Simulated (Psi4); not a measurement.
**CH4BS (SMILES [BH]SC): UCCSD/def2-SVPD**

Aim: the vertical doublet–quartet gap of CH4BS at UCCSD/def2-SVPD, from 2 runs. The job is set up through a Python script.

Program for the calculation: Psi4 1.11.

1 further run of the same task is left out (set aside as unsound or not needed).

## (1) The structure to begin with

The species is CH4BS (7 atoms), meant as a doublet with charge 0. As SMILES, `[BH]SC`. Geometry: relaxed at GFN2-xTB. This is one conformer, not always the lowest.

Bond lengths: B1–S2 1.700 Å, S2–C3 1.866 Å, B1–H4 1.157 Å, C3–H5 1.084 Å, C3–H6 1.084 Å, C3–H7 1.084 Å. Angles: B1–S2–C3 105.5°, S2–B1–H4 128.1°, S2–C3–H5 108.9°, S2–C3–H6 109.2°, S2–C3–H7 106.8°, H5–C3–H6 110.8°, H5–C3–H7 110.4°, H6–C3–H7 110.6°.

## (2) A single-point energy at UCCSD/def2-SVPD

Input file ch4bs.xyz:

```xyz
7
CH4BS
B     -1.704520    -0.370370    -0.327470
S     -0.280580    -0.951870     0.395930
C      1.000390     0.374800     0.113830
H     -2.739450    -0.884260    -0.381960
H      1.216570     0.433990    -0.947150
H      0.621480     1.320500     0.483530
H      1.886100     0.077210     0.663290
```

Input file run.py:

```python
import psi4

psi4.set_memory(1600000000)
psi4.set_num_threads(1)
psi4.set_output_file('psi4.out', False)

with open('ch4bs.xyz') as f:
    atoms = ''.join(f.readlines()[2:])
m = psi4.geometry('0 2\n' + atoms + 'symmetry c1')

options = {'basis': 'def2-SVPD', 'reference': 'uhf', 'puream': True, 'e_convergence': 1e-09, 'd_convergence': 1e-08, 'scf_type': 'pk', 'num_frozen_docc': 7, 'maxiter': 200}
psi4.set_options(options)

energy_value = psi4.energy('ccsd', molecule=m)
print(f'total energy {energy_value:.8f} hartree = {energy_value * 27.211386:.5f} eV')
for k, v in sorted(psi4.core.scalar_variables().items()):
    print(f'{k:45s} {v:18.10f}')
```

Command:

```console
$ python run.py
```

psi4.out:

```text
[...]
  Running in c1 symmetry.
[...]
  Nuclear repulsion =   87.016693227217090
[...]
  Multiplicity = 2
[...]
  Nalpha       = 16
  Nbeta        = 15
[...]
    Number of basis functions: 99
[...]
   @UHF iter   1:  -462.13464066555389   -5.85067e-01   2.45664e-03 DIIS/ADIIS
[...]
   @UHF iter  16:  -462.19644423848263   -8.86757e-12   6.59985e-09 DIIS
[...]
   @S^2 Observed:                7.621720549E-01
[...]
    Orbital Energies [Eh]
    ---------------------
    Alpha Occupied:
       1A    -91.934886     2A    -11.276378     3A     -8.968673
       4A     -7.638715     5A     -6.656921     6A     -6.654936
       7A     -6.653561     8A     -1.045477     9A     -0.895575
      10A     -0.660704    11A     -0.604850    12A     -0.603670
      13A     -0.516575    14A     -0.484633    15A     -0.390605
      16A     -0.322972
    Alpha Virtual:
      17A      0.075456    18A      0.082871    19A      0.096978
      20A      0.102688    21A      0.115462    22A      0.137522
      23A      0.145414    24A      0.175477    25A      0.195953
[...]
  @UHF Final Energy:  -462.19644423848263
   => Energetics <=
    Nuclear Repulsion Energy =             87.0166932272170897
    One-Electron Energy =                -808.2394086553722445
    Two-Electron Energy =                 259.0262711896725705
    Total Energy =                       -462.1964442384826270
  UHF NO Occupations:
  HONO-2 :   14  A 1.9978041
  HONO-1 :   15  A 1.9972645
[...]
 Multipole Moments:
 ------------------------------------------------------------------------------------
     Multipole            Electronic (a.u.)      Nuclear  (a.u.)        Total (a.u.)
 ------------------------------------------------------------------------------------
 L = 1.  Multiply by 2.5417464519 to convert [e a0] to [Debye]
 Dipole X            :         -2.7347013            3.2462323            0.5115310
 Dipole Y            :         -2.2576012            2.6061593            0.3485580
 Dipole Z            :          0.3140234           -0.3377306           -0.0237073
 Magnitude           :                                                    0.6194503
[...]
      * MP2 total energy                      = -462.554916325150543
[...]
      * CCSD total energy                     = -462.597051676825288
```

The script printed:

```text
total energy -462.59705168 hartree = -12587.90694 eV
CC D1 DIAGNOSTIC                                    0.0000000000
CC D2 DIAGNOSTIC                                    0.0000000000
CC NEW D1 DIAGNOSTIC                                0.0000000000
CC T1 DIAGNOSTIC                                    0.0249149491
CCSD CORRELATION ENERGY                            -0.4006074383
CCSD DOUBLES ENERGY                                -0.4006074383
CCSD ITERATIONS                                    20.0000000000
CCSD OPPOSITE-SPIN CORRELATION ENERGY              -0.3205417429
CCSD SAME-SPIN CORRELATION ENERGY                  -0.0800656954
CCSD SINGLES ENERGY                                 0.0000000000
CCSD TOTAL ENERGY                                -462.5970516768
CURRENT CORRELATION ENERGY                         -0.4006074383
CURRENT ENERGY                                   -462.5970516768
CURRENT REFERENCE ENERGY                         -462.1964442385
DD SOLVATION ENERGY                                 0.0000000000
HF KINETIC ENERGY                                 461.7592720566
HF POTENTIAL ENERGY                              -923.9557162951
HF TOTAL ENERGY                                  -462.1964442385
HF VIRIAL RATIO                                     2.0009467534
MP2 CORRELATION ENERGY                             -0.3584720867
MP2 DOUBLES ENERGY                                 -0.3584720867
MP2 OPPOSITE-SPIN CORRELATION ENERGY               -0.2754878954
MP2 SAME-SPIN CORRELATION ENERGY                   -0.0829841913
MP2 SINGLES ENERGY                                 -0.0000000000
MP2 TOTAL ENERGY                                 -462.5549163252
NUCLEAR REPULSION ENERGY                           87.0166932272
ONE-ELECTRON ENERGY                              -808.2394086554
PCM POLARIZATION ENERGY                             0.0000000000
PE ENERGY                                           0.0000000000
SCF ITERATION ENERGY                             -462.1964442385
SCF ITERATIONS                                     16.0000000000
SCF TOTAL ENERGY                                 -462.1964442385
TWO-ELECTRON ENERGY                               259.0262711897
```

Wall time 1.8 min (1 thread of Intel Xeon Platinum 8488C (Sapphire Rapids), shared host); peak memory 0.98 GiB.

## (3) The quartet, same level

Input file calc.py:

```python
import psi4

psi4.set_memory(1600000000)
psi4.set_num_threads(1)
psi4.set_output_file('psi4.out', False)

m = psi4.geometry("""
0 4
B     -1.704520    -0.370370    -0.327470
S     -0.280580    -0.951870     0.395930
C      1.000390     0.374800     0.113830
H     -2.739450    -0.884260    -0.381960
H      1.216570     0.433990    -0.947150
H      0.621480     1.320500     0.483530
H      1.886100     0.077210     0.663290
symmetry c1
""")

options = {'basis': 'def2-SVPD', 'reference': 'uhf', 'puream': True, 'e_convergence': 1e-09, 'd_convergence': 1e-08, 'scf_type': 'pk', 'num_frozen_docc': 7, 'maxiter': 200}
psi4.set_options(options)

energy_value = psi4.energy('ccsd', molecule=m)
print('E =', round(energy_value, 9))
```

Command:

```console
$ python calc.py
```

psi4.out:

```text
[...]
  Running in c1 symmetry.
[...]
  Nuclear repulsion =   87.016693227217090
[...]
  Multiplicity = 4
[...]
  Nalpha       = 17
  Nbeta        = 14
[...]
    Number of basis functions: 99
[...]
   @UHF iter   1:  -461.95532316310101   -4.05749e-01   2.77038e-03 ADIIS/DIIS
[...]
   @UHF iter  17:  -462.05011177340674   -3.22302e-11   6.95314e-09 DIIS
[...]
   @S^2 Observed:                3.778642211E+00
[...]
    Orbital Energies [Eh]
    ---------------------
    Alpha Occupied:
       1A    -92.031089     2A    -11.308178     3A     -9.061863
       4A     -7.561579     5A     -6.764170     6A     -6.745525
       7A     -6.743199     8A     -1.121861     9A     -0.947190
      10A     -0.695171    11A     -0.653964    12A     -0.623988
      13A     -0.544363    14A     -0.531152    15A     -0.501718
      16A     -0.297650    17A     -0.232770
    Alpha Virtual:
      18A      0.073210    19A      0.084223    20A      0.098137
      21A      0.101530    22A      0.129407    23A      0.139881
      24A      0.157890    25A      0.188133    26A      0.206199
[...]
  @UHF Final Energy:  -462.05011177340674
   => Energetics <=
    Nuclear Repulsion Energy =             87.0166932272170897
    One-Electron Energy =                -806.8745194611749412
    Two-Electron Energy =                 257.8077144605511535
    Total Energy =                       -462.0501117734067407
  UHF NO Occupations:
  HONO-2 :   15  A 1.0000000
  HONO-1 :   16  A 1.0000000
[...]
 Multipole Moments:
 ------------------------------------------------------------------------------------
     Multipole            Electronic (a.u.)      Nuclear  (a.u.)        Total (a.u.)
 ------------------------------------------------------------------------------------
 L = 1.  Multiply by 2.5417464519 to convert [e a0] to [Debye]
 Dipole X            :         -1.4869564            3.2462323            1.7592759
 Dipole Y            :         -2.5639428            2.6061593            0.0422164
 Dipole Z            :          0.8465218           -0.3377306            0.5087911
 Magnitude           :                                                    1.8318576
[...]
      * MP2 total energy                      = -462.382152936642456
[...]
      * CCSD total energy                     = -462.429253193251384
```

The script printed:

```text
E = -462.429253193
```

Run time: 94 s. Hardware: 1 thread of Intel Xeon Platinum 8488C (Sapphire Rapids), shared host; peak memory 1 GiB.

## (4) What came out

At UCCSD/def2-SVPD, 7 core orbitals frozen:

| quantity | value |
| --- | --- |
| doublet: total energy | -462.59705 Eh |
| doublet: HOMO energy (Hartree–Fock orbitals) (highest over α and β) | -8.79 eV |
| doublet: LUMO energy (Hartree–Fock orbitals) (lowest over α and β) | 1.54 eV |
| doublet: correlation energy (7 core orbitals frozen) | -400.6 mEh |
| doublet: ⟨S²⟩ of the reference determinant | 0.762 |
| doublet: T1 diagnostic | 0.025 |
| quartet: total energy | -462.42925 Eh |
| quartet: HOMO energy (Hartree–Fock orbitals) (highest over α and β) | -6.33 eV |
| quartet: LUMO energy (Hartree–Fock orbitals) (lowest over α and β) | -1.25 eV |
| quartet: correlation energy (7 core orbitals frozen) | -379.1 mEh |
| quartet: ⟨S²⟩ of the reference determinant | 3.779 |
| quartet: T1 diagnostic | 0.024 |
| vertical energy of the quartet above the doublet | 4.566 eV |

What this shows: At this shape the quartet lies 4.57 eV (105 kcal/mol) above the doublet.
